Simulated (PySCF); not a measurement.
# C2H5NO (N-methylformamide) at revPBE/cc-pVDZ

Aim: the vertical ionisation energy of C2H5NO (N-methylformamide) at revPBE/cc-pVDZ, from 2 runs. Input form: a Python script.

Program for the calculation: PySCF 2.14.0.

3 further runs of the same task are left out: 3 set aside as unsound or not needed.

## Step 1: Starting point

C2H5NO has 9 atoms, charge 0, and is taken as a singlet. SMILES: `CNC=O`. The shape is that of a PBE0-D4/def2-TZVP optimisation. This is one conformer, not always the lowest.

Bond lengths: C1–N2 1.441 Å, N2–C3 1.351 Å, C3–O4 1.209 Å, C1–H5 1.093 Å, C1–H6 1.093 Å, C1–H7 1.089 Å, N2–H8 1.005 Å, C3–H9 1.106 Å. Some angles: C1–N2–C3 122.9°, N2–C3–O4 125.5°, C1–N2–H8 119.4°, C3–N2–H8 117.6°, N2–C1–H5 111.3°, N2–C1–H6 111.3°, N2–C1–H7 107.5°, N2–C3–H9 112.0°, O4–C3–H9 122.5°, H5–C1–H6 108.9°.

## Step 2: The energy at revPBE/cc-pVDZ

geometry.xyz reads:

```xyz
9
C2H5NO
C     -0.320000     0.595900    -0.882400
N     -0.338700    -0.404500     0.154300
C      0.657300    -0.546900     1.055200
O      1.660900     0.125800     1.103700
H     -0.361800     0.139400    -1.874400
H     -1.155500     1.292800    -0.777800
H      0.613100     1.148900    -0.787900
H     -1.123200    -1.028900     0.223800
H      0.456500    -1.368700     1.768300
```

calc.py reads:

```python
from pyscf import gto, dft

mol = gto.Mole()
mol.atom = 'geometry.xyz'
mol.max_memory = 1860
mol.charge = 0
mol.verbose = 3
mol.basis = 'cc-pvdz'
mol.build()

myscf = dft.RKS(mol)
myscf.xc = 'revpbe'
myscf.conv_tol = 1e-10
myscf.grids.level = 5
myscf.kernel()
if not myscf.converged:
    myscf = myscf.newton().run(myscf.mo_coeff, myscf.mo_occ)

etot = myscf.e_tot
print('E = %.10f Eh' % etot)
```

Run with:

```
OMP_NUM_THREADS=1 python calc.py
```

The program printed:

```text
converged SCF energy = -209.152120493279
E = -209.1521204933 Eh
```

Wall time 19 s (1 thread of Arm Neoverse V1, shared host); peak memory 0.4 GiB.

## Step 3: The doublet cation, same level

mol.xyz reads:

```xyz
9
C2H5NO
C     -0.320000     0.595900    -0.882400
N     -0.338700    -0.404500     0.154300
C      0.657300    -0.546900     1.055200
O      1.660900     0.125800     1.103700
H     -0.361800     0.139400    -1.874400
H     -1.155500     1.292800    -0.777800
H      0.613100     1.148900    -0.787900
H     -1.123200    -1.028900     0.223800
H      0.456500    -1.368700     1.768300
```

calc.py reads:

```python
from pyscf import gto, dft

mol = gto.M(
    atom='mol.xyz',
    spin=1,
    verbose=3,
    basis='cc-pvdz',
    charge=1,
    max_memory=1860,
)

myscf = dft.UKS(mol)
myscf.xc = 'revpbe'
myscf.grids.level = 5
myscf.conv_tol = 1e-10
myscf.kernel()
if not myscf.converged:
    myscf = myscf.newton().run(myscf.mo_coeff, myscf.mo_occ)

e_final = myscf.e_tot
print(f'total energy: {e_final:.8f} hartree')
```

Run with:

```
OMP_NUM_THREADS=1 python calc.py
```

The program printed:

```text
WARN: HOMO -0.295504867091686 >= LUMO -0.295504867091685

WARN: HOMO -0.487205530856669 >= LUMO -0.486491634805821

SCF not converged.
SCF energy = -208.808227972741 after 50 cycles  <S^2> = 0.7582554  2S+1 = 2.0082384
converged SCF energy = -208.808227974451  <S^2> = 0.75825521  2S+1 = 2.0082382
total energy: -208.80822797 hartree
```

It took 71 s on 1 thread of Arm Neoverse V1, shared host; peak memory 0.68 GiB.

## Step 4: What came out

Level: revPBE/cc-pVDZ.

| quantity | value |
| --- | --- |
| singlet C2H5NO: total energy | -209.15212 Eh |
| singlet C2H5NO: dipole moment | 3.60 D |
| singlet C2H5NO: HOMO energy | -5.37 eV |
| singlet C2H5NO: LUMO energy | 0.14 eV |
| singlet C2H5NO: HOMO–LUMO gap | 5.52 eV |
| doublet cation: total energy | -208.80823 Eh |
| doublet cation: HOMO energy (highest over α and β) | -13.29 eV |
| doublet cation: LUMO energy (lowest over α and β) | -13.06 eV |
| doublet cation: ⟨S²⟩ | 0.758 |
| vertical ionisation energy (to the doublet cation) | 9.358 eV |

The vertical ionisation energy comes to 9.36 eV (216 kcal/mol). −ε(HOMO) before ionisation, 5.37 eV, is 3.98 eV below this ionisation energy. Mulliken charges (singlet C2H5NO) run from -0.25 on O4 to +0.17 on C3. Mulliken charges (doublet cation) run from -0.01 on N2 to +0.28 on C3; they depend strongly on the basis.
